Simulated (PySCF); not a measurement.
**S2F2 (Difluorodisulfane) at 6 levels**

Aim: a comparison of 6 runs (B2PLYP/6-311+G**, BLYP/6-311+G**, PBE0/6-311+G**, r2SCAN/6-311+G**, revPBE/6-311+G**, wB97X/6-311+G**) of S2F2 (Difluorodisulfane). 

Program for the calculation: PySCF 2.14.0.

1 further run of the same task is left out (set aside as unsound or not needed).

## Step 1: Starting point

S2F2: 4 atoms, total charge 0, spin state singlet. As SMILES, `FSSF`. The S3–F4 distance was set to 2.937 Å, away from the relaxed value. At this shape a bond of the SMILES string is far longer than usual.

Bond lengths: F1–S2 1.631 Å, S2–S3 1.890 Å. Angles: F1–S2–S3 108.6°.

## Step 2: A single-point energy at B2PLYP/6-311+G(d,p) (run 1)

run.py reads:

```python
from pyscf import gto, dft, mp

system = gto.M(
    atom='''
F       -1.912886      -0.190786      -1.920308
S       -0.596806       0.773294      -1.931088
S        0.915854      -0.267246      -1.483438
F        1.206410      -0.287820       1.438680
''',
    verbose=3,
    basis='6-311+g**',
    max_memory=1860,
)

ks = dft.RKS(system, xc='0.53*HF + 0.47*B88, 0.73*LYP')
ks.conv_tol = 1e-10
ks.grids.level = 5
ks.kernel()
if not ks.converged:
    ks = ks.newton().run(ks.mo_coeff, ks.mo_occ)

pt = mp.MP2(ks, frozen=12).run()
e_tot = ks.e_tot + 0.27 * pt.e_corr
print('PT2 part  %.8f' % (0.27 * pt.e_corr))
print('Final energy', e_tot)
```

On the command line:

```sh
OMP_NUM_THREADS=1 python run.py
```

The log of the run:

```text
converged SCF energy = -995.331848686725
E(RMP2) = -996.318202076597  E_corr = -0.98635338987209
E(SCS-RMP2) = -996.295046150202  E_corr = -0.963197463476111
PT2 part  -0.26631542
Final energy -995.5981641019908
```

It took 26 s on 1 thread of Arm Neoverse V1, shared host; peak memory 0.54 GiB.

## Step 3: The energy at BLYP/6-311+G(d,p) (run 2)

run.py reads:

```python
from pyscf import gto, dft

mol = gto.M(
    atom=[
    ('F', (-1.912886, -0.190786, -1.920308)),
    ('S', (-0.596806, 0.773294, -1.931088)),
    ('S', (0.915854, -0.267246, -1.483438)),
    ('F', (1.206410, -0.287820, 1.438680)),
],
    basis='6-311+g**',
    max_memory=1860,
    verbose=3,
    charge=0,
)

myscf = dft.RKS(mol)
myscf.xc = 'blyp'
myscf.conv_tol = 1e-10
myscf.grids.level = 5
myscf.kernel()
if not myscf.converged:
    myscf = myscf.newton().run(myscf.mo_coeff, myscf.mo_occ)

etot = myscf.e_tot
print('E(%s) = %.9f' % ('BLYP', etot))
```

On the command line:

```sh
OMP_NUM_THREADS=1 python run.py
```

The log of the run:

```text
SCF not converged.
SCF energy = -996.038150533054
converged SCF energy = -996.038150536129
E(BLYP) = -996.038150536
```

It took 38 s on 1 thread of Arm Neoverse V1, shared host; peak memory 0.63 GiB.

## Step 4: A single-point energy at PBE0/6-311+G(d,p) (run 3)

calc.py reads:

```python
from pyscf import gto, dft

mol = gto.M(
    atom='''
F     -3.614831    -0.360533    -3.628856
S     -1.127800     1.461314    -3.649227
S      1.730713    -0.505022    -2.803292
F      2.279784    -0.543901     2.718711
''',
    unit='bohr',
    basis='6-311+g**',
    verbose=4,
    spin=0,
    max_memory=1860,
)

ks = dft.RKS(mol, xc='pbe0')
ks.grids.level = 5
ks.conv_tol = 1e-10
ks.kernel()
if not ks.converged:
    ks = ks.newton().run(ks.mo_coeff, ks.mo_occ)

energy = ks.e_tot
print('E = %.10f Eh' % energy)
```

On the command line:

```sh
OMP_NUM_THREADS=1 python calc.py
```

The log of the run:

```text
PySCF version 2.14.0

[... 85 lines left out ...]
converged SCF energy = -995.522868657482
E = -995.5228686575 Eh
```

It took 24 s on 1 thread of Arm Neoverse V1, shared host; peak memory 0.54 GiB.

Runs 4 to 5 aren't shown in full; the table further down has their settings and results.

## Step 5: A single-point energy at wB97X/6-311+G(d,p) (run 6)

job.py reads:

```python
from pyscf import gto, dft

molecule = gto.M(
    atom=[
    ('F', (-1.912886, -0.190786, -1.920308)),
    ('S', (-0.596806, 0.773294, -1.931088)),
    ('S', (0.915854, -0.267246, -1.483438)),
    ('F', (1.206410, -0.287820, 1.438680)),
],
    max_memory=1860,
    verbose=3,
    basis='6-311+g**',
)

myscf = dft.RKS(molecule)
myscf.xc = 'wb97x'
myscf.grids.level = 5
myscf.conv_tol = 1e-10
myscf.kernel()
if not myscf.converged:
    myscf = myscf.newton().run(myscf.mo_coeff, myscf.mo_occ)

e_final = myscf.e_tot
print('E(%s) = %.9f' % ('WB97X', e_final))
```

On the command line:

```sh
OMP_NUM_THREADS=1 python job.py
```

The log of the run:

```text
converged SCF energy = -995.916556785921
E(WB97X) = -995.916556786
```

Wall time 41 s (1 thread of Arm Neoverse V1, shared host); peak memory 0.54 GiB.

## Step 6: All runs side by side

```
run             level  frozen core orbitals  energy (Eh)  dipole moment (D)  HOMO energy (eV)  LUMO energy (eV)  wall time
  1  B2PLYP/6-311+G**                    12  -995.598164               8.09             -9.20             -5.40       26 s
  2    BLYP/6-311+G**                     –  -996.038151               6.67             -6.67             -6.51       38 s
  3    PBE0/6-311+G**                     –  -995.522869               7.12             -8.49             -6.26       24 s
  4  r2SCAN/6-311+G**                     –  -995.877341               6.71             -7.16             -6.77       52 s
  5  revPBE/6-311+G**                     –  -995.826068               6.51             -6.69             -6.57       37 s
  6   wB97X/6-311+G**                     –  -995.916557               8.01            -10.30             -4.60       41 s
```

## Step 7: Summary of results

| quantity | value |
| --- | --- |
| run 6: total energy | -995.91656 Eh |
| run 6: dipole moment | 8.01 D |
| run 6: HOMO energy | -10.30 eV |
| run 6: LUMO energy | -4.60 eV |
| run 6: HOMO–LUMO gap | 5.70 eV |

The dipole moment (its size) runs from 6.51 D (revPBE/6-311+G**) to 8.09 D (B2PLYP/6-311+G**). A double hybrid's value is that of its SCF part. The HOMO–LUMO gap runs from 0.11 eV (revPBE/6-311+G**) to 5.70 eV (wB97X/6-311+G**). Totals of different functionals can't be ranked against each other. In runs 1, 2, 3, 4, 5, 6 a closed-shell determinant meets a far-stretched bond, which it describes badly. All runs together took 3.6 min, the longest 52 s.
